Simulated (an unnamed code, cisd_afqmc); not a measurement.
Species: HO₂, charge 0, doublet. HO2 (SMILES O[O], doublet).
B3LYP-D3(BJ)/def2-TZVP minimum from the unnamed code:
```
O
H 1 0.9780
O 1 1.3260 2 105.56
```
Charge 0, spin multiplicity 2.

Quantity: enthalpy of formation at 298 K (by atomisation, with harmonic B3LYP-D3(BJ) thermal terms and the atoms' measured values of the G2/97 table; no spin-orbit terms), in kJ/mol. Radicals and triplets start from unrestricted determinants; spin-orbit coupling is neglected. Cores are frozen in correlated methods. Rows without X2C or -DK are non-relativistic. AFQMC/CISD: phaseless, guided by CISD from CCSD amplitudes; bars are statistical, one sigma. Outlying blocks are dropped, and bars are widened where a walk drifts. Over all cases where full CI ran beside it in this data, AFQMC minus full CI had a median of +0.1 mEh and passed +0.4 mEh in a tenth of the cases. CBS(X,Y): correlation extrapolated as X^-3, Hartree-Fock from the larger set (Q,5: extrapolated as (X+1)exp(-9√X)). A bracket is a step between two methods taken in the basis named. '+ core + X2C': CCSD(T) terms for core correlation (cc-pwCVTZ) and scalar relativity (cc-pVTZ-DK). Where a partner has so few electrons that a lower coupled-cluster level is exact, that level stands in.

Measured: 2.9 kcal/mol, 12.3 kJ/mol (Active Thermochemical Tables 1.112 (ions: stationary electron), as tabulated in the package chemicals); atomic spin-orbit terms, which the calculations lack, would raise the computed values.

```json
[
 {"level": "HF/cc-pVTZ", "program": "unnamed code", "enthalpy of formation at 298 K (kJ/mol)": "446.6", "error against that value": "434.3"},
 {"level": "MP2/cc-pV5Z", "program": "unnamed code", "enthalpy of formation at 298 K (kJ/mol)": "4.7", "error against that value": "-7.6"},
 {"level": "MP2/CBS(aug-cc-pVTZ,aug-cc-pVQZ)", "program": "unnamed code", "enthalpy of formation at 298 K (kJ/mol)": "-3.4", "error against that value": "-15.7"},
 {"level": "CCSD(T)/CBS(cc-pVQZ,cc-pV5Z)", "program": "unnamed code", "enthalpy of formation at 298 K (kJ/mol)": "12.5", "error against that value": "0.2"},
 {"level": "CCSDT(Q)/aug-cc-pVDZ", "program": "unnamed code", "enthalpy of formation at 298 K (kJ/mol)": "83.3", "error against that value": "71.0"},
 {"level": "CCSDT(Q)/aug-cc-pVTZ", "program": "unnamed code", "enthalpy of formation at 298 K (kJ/mol)": "35.0", "error against that value": "22.7"},
 {"level": "CCSDT(Q)/cc-pVTZ", "program": "unnamed code", "enthalpy of formation at 298 K (kJ/mol)": "45.5", "error against that value": "33.2"},
 {"level": "AFQMC/CISD/cc-pVTZ", "program": "cisd_afqmc", "enthalpy of formation at 298 K (kJ/mol)": "48.0 ± 1.1", "error against that value": "35.7"},
 {"level": "CCSD(T)/CBS(cc-pVQZ,cc-pV5Z) + [CCSDT(Q) - CCSD(T)]/cc-pVDZ + core + X2C", "program": "unnamed code", "enthalpy of formation at 298 K (kJ/mol)": "7.7", "error against that value": "-4.6"},
 {"level": "CCSD(T)/CBS(cc-pVQZ,cc-pV5Z) + [AFQMC/CISD - CCSD(T)]/cc-pVTZ + core + X2C", "program": "unnamed code + cisd_afqmc", "enthalpy of formation at 298 K (kJ/mol)": "11.6 ± 1.1", "error against that value": "-0.7"},
 {"level": "CCSD(T)/CBS(cc-pVQZ,cc-pV5Z) + [CCSDT(Q) - CCSD(T)]/cc-pVTZ + [CCSDTQ - CCSDT(Q)]/cc-pVDZ + core + X2C", "program": "unnamed code", "enthalpy of formation at 298 K (kJ/mol)": "9.6", "error against that value": "-2.7"}
]
```
